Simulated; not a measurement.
# Sc2B3: from a trial structure to a relaxed crystal

Computed with DFT PBE, scalar-relativistic, plane waves, PAW.

Sc2B3 was placed on the tetradymite structure type (R-3m, No. 166), with Sc in place of Bi, B in place of Te, at a guessed volume.

Input of the last, converged step (default PAW datasets):

```yaml
crystal:
  lattice:
    - [1.5837689032, 0.9143894026, 6.7940580365]
    - [-1.5837689032, 0.9143894026, 6.7940580365]
    - [0.0, -1.8287788051, 6.7940580365]
  atoms:
    - { symbol: Sc, position: [0.4126905587, 0.4126905587, 0.4126905587] }
    - { symbol: Sc, position: [0.5873094413, 0.5873094413, 0.5873094413] }
    - { symbol: B, position: [0.0, 0.0, 0.0] }
    - { symbol: B, position: [0.1666847367, 0.1666847367, 0.1666847367] }
    - { symbol: B, position: [0.8333152633, 0.8333152633, 0.8333152633] }
basis:
  ecutwfc: 420
kpoints:
  mp_grid: { grid: [12, 12, 12] }
hamiltonian:
  xc: pbe
scf:
  occupations: { method: gaussian, width: 0.1 }
output:
  forces: true
  stress: true
  eigenvalues: true
relax:
  adjacent_minimum: "off"
  f_tol: 0.01
  max_steps: 80
  cell: { stress_tol: 0.05 }
```

Launched as:

```bash
dft run input.yaml --threads 1 --pin off --max-ram 2560MiB --backend cpu --events-out ev --progress --plain --runs-dir out
```

The run took 52 s on 1 thread of Arm Neoverse V1, with other jobs on the host, peak memory 0.49 GiB.

The program printed at the end:

```
SCF converged after 5 iterations
Free energy (F): -4741.586190 eV
Harris-Foulkes:  -4741.586190 eV  (|F-HF|=1.82e-12)
Internal energy: -4741.576778 eV  (E = F + TS)
E sigma→0 (E₀):  -4741.581484 eV
Entropy (-TS):   -0.009412 eV (-1.882 meV/atom)
Fermi energy:    10.950155 eV
--- Per-component energies (eV) ---
  E_band       = -233.273002
  E_kinetic    = 666.858137
  E_local      = -1562.002039  (includes V_loc(G=0)·N_el)
  E_nonlocal   = 198.996348
  E_hartree    = 538.558961
  E_xc         = -306.611156
  E_vxc        = -374.973207  (∫ρ·V_xc dr)
  E_paw        = -2146.181447  (= ΣΔE_a)
  E_vpaw       = -239.270152  (= ΣTr[D̂ρ^β])
  E_aug_tail   = 0.000011  (compensation charges beyond the density's cutoff)
  E_ewald      = -2131.195592
  E_smearing   = -0.009412  (= −TS)
  E_closure    = 0.000000  (closes the sum)
  Σ components = -4741.586190   (vs F -4741.586190, Δ=0.00e0)
--- Forces (eV/Å), atoms counted from 1 ---
  atom   1  Sc     0.00000000     0.00000000    -0.00109180
  atom   2  Sc     0.00000000     0.00000000     0.00109180
  atom   3  B      0.00000000     0.00000000     0.00000000
  atom   4  B      0.00000000     0.00000000     0.00078738
  atom   5  B      0.00000000     0.00000000    -0.00078738
  max |Σ_I F_I| component: 1.08e-19 eV/Å
--- Stress (GPa, compression-positive) ---
        0.002509       0.000000       0.000000
        0.000000       0.002509       0.000000
        0.000000       0.000000       0.002605
  P = ⅓ Tr σ = 0.0025 GPa (0.025 kbar)
--- Relaxed structure (3 steps of the walk, 3 accepted, 1 SCFs on fresh bases) ---
  F+E_penalty+E_count = -4741.58618994 eV   max|allowed force component| = 1.092e-3 eV/Å   (the final SCF, on the basis selected at the relaxed cell)
  cell:  # Å, volume = 59.0058 Å³
    - [1.586469, 0.915948, 6.767700]
    - [-1.586469, 0.915948, 6.767700]
    - [0.000000, -1.831896, 6.767700]
  atoms:
    - { symbol: Sc, position: [0.412287, 0.412287, 0.412287] }
    - { symbol: Sc, position: [0.587713, 0.587713, 0.587713] }
    - { symbol: B, position: [0.000000, 0.000000, 0.000000] }
    - { symbol: B, position: [0.166551, 0.166551, 0.166551] }
    - { symbol: B, position: [0.833449, 0.833449, 0.833449] }
```

Absolute energies hang on the potentials; compare differences alone.

The result has space group R-3m (No. 166). Sc is coordinated by 9 B at 2.43–2.56 Å; around B on Wyckoff site a (1 atom of the primitive cell) lie 6 Sc at 2.43 Å; B on Wyckoff site c (2 atoms of the primitive cell) has 3 B at 1.83 Å.

Against the elements it lies at -0.44 eV/atom. Energies over the elements count from the elements' standard structures at the same level, with no empirical corrections.

For metals, differences of a few meV/atom aren't resolved.

Symmetry constrained the relaxation, so the result can be a saddle point.